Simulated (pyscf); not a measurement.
7 gas-phase steps of one pattern: four-centre exchange on the singlet surface, Al/Ga/In–H, H–N broken and Al/Ga/In–N, H–H formed. PySCF, gas phase, ωB97X-D3(BJ)/def2-SVP geometries. Electronic energies in kJ/mol, between the relaxed ends of the descent from the saddle (adducts or complexes of the species named), with the reactant end as zero; ΔE‡ and ΔE at ωB97X-D3(BJ)/def2-TZVP. Rows were drawn at random from the steps of this pattern with a verified saddle, stable references and a bound adduct at one end at least.

```json
[
 {"row": "1", "step": "H₂N–AlH₂ + NH₃ -> H₂N–AlH–NH₂ + H₂", "ΔE": "+36.1", "ΔE‡": "132.4"},
 {"row": "2", "step": "H₃C–AlH₂ + NH₃ -> H₃C–AlH–NH₂ + H₂", "ΔE": "+38.3", "ΔE‡": "128.3"},
 {"row": "3", "step": "H₃C–GaH–CH₃ + NH₃ -> H₃C–Ga(CH₃)–NH₂ + H₂", "ΔE": "+49.4", "ΔE‡": "149.2"},
 {"row": "4", "step": "Cl–AlH–Cl + NH₃ → H₂N–Al(Cl)–Cl + H₂", "ΔE": "+71.7", "ΔE‡": "155.4"},
 {"row": "5", "step": "NH₃ + InH₃ -> H₂N–InH₂ + H₂", "ΔE": "+80.0", "ΔE‡": "164.2"},
 {"row": "6", "step": "Cl–GaH–Cl + NH₃ → H₂N–Ga(Cl)–Cl + H₂", "ΔE": "+103.9", "ΔE‡": "204.4"},
 {"row": "7", "step": "Cl–InH–Cl + NH₃ → H₂N–In(Cl)–Cl + H₂", "ΔE": "+126.3", "ΔE‡": "?"}
]
```

Fit ΔE‡ = a + b·ΔE to the other rows and predict row 7.

Over the 6 complete rows the means are +63.2 (ΔE) and 155.7 (ΔE‡); least squares gives b = 0.99 and a = 93.0 kJ/mol, with residuals of 6.9 kJ/mol (root mean square; largest 8.6, row 4). For row 7: 93.0 + 0.99 × (+126.3) = 218.0 kJ/mol, an extrapolation. The computed barrier is 215.8 kJ/mol, 2.2 under the line. The line follows these rows closely. The slope of 0.99 doesn't by itself show late, product-like saddles: metal and ligands change between rows, and ΔE and ΔE‡ share the reactant end as zero, so a more strongly bound adduct there raises both alike. Each barrier is that of the saddle found. Elements up to Kr have no core potential and no relativistic terms here. Elements past Kr carry the def2 core potentials, without spin-orbit coupling.
